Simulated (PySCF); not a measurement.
Compounds:
1. `C/C(F)=P/CCC(F)(F)F`, C₅H₇F₄P
2. `COCOCC(C)=O`, C₅H₁₀O₃
3. SMILES P#CP, CH₂P₂
4. `C[Si@@H]([SiH3])[C@H]1C[C@H](F)C1`, C₅H₁₃FSi₂
5. `C(C(=O)F)(=O)F`, C₂F₂O₂
6. `c1(CC)cc(CF)c2c(c1)C2`, C₁₀H₁₁F

In vacuum, one conformer, relativity neglected, fast rotation and ring inversion assumed for equivalent nuclei. GFN2-xTB structure; σ from GIAO-PBE0/pcSseg-1; PySCF.

δ = σ(ref) − σ, references computed at the same level: TMS for 1H, 13C. Shifts are as computed. Against solution values, carbons near 30 ppm lie about +3 ppm off and those near 130 ppm about +5 ppm. Of 1211 compounds with measured shifts, 218 miss one by over three times the rms of a fit or turn the order of signals round; such compounds aren't used in these exercises.

Problem. Which show a 1H signal below 0.7 ppm from a carbon-bound hydrogen?

Solution. 4 (0.20: hydrogen on a methyl carbon bonded to Si).

Problem. Which show a 1H signal between 4.5 and 6.5 ppm from a carbon-bound hydrogen?

Solution. 2 (4.96: hydrogen on an sp3 carbon bearing two oxygens); 4 (5.16: hydrogen on an sp3 CH bonded to F); 6 (6.03: hydrogen on an sp3 CH2 bonded to F, on an aromatic ring).

Problem. Which show a 1H signal between 6.5 and 9 ppm from a carbon-bound hydrogen?

Solution. 6 (7.49, 7.29: hydrogen on an aromatic CH).

Problem. Which give exactly 10 13C signals?

Solution. 6 (δ 154.5, 134.2, 131.4, 128.5, 123.9, 117.1, 86.2, 35.4, 23.5, 22.9).

Cost: 6 timed runs behind this (PBE0/pcSseg-1 NMR shielding; inputs of 5 to 22 atoms) needed 6.2 s to 2.1 min of wall time each (median 41 s), on one thread of various Arm Neoverse and Intel Xeon processors (where recorded). Some hosts were shared with other jobs, which can slow a run.
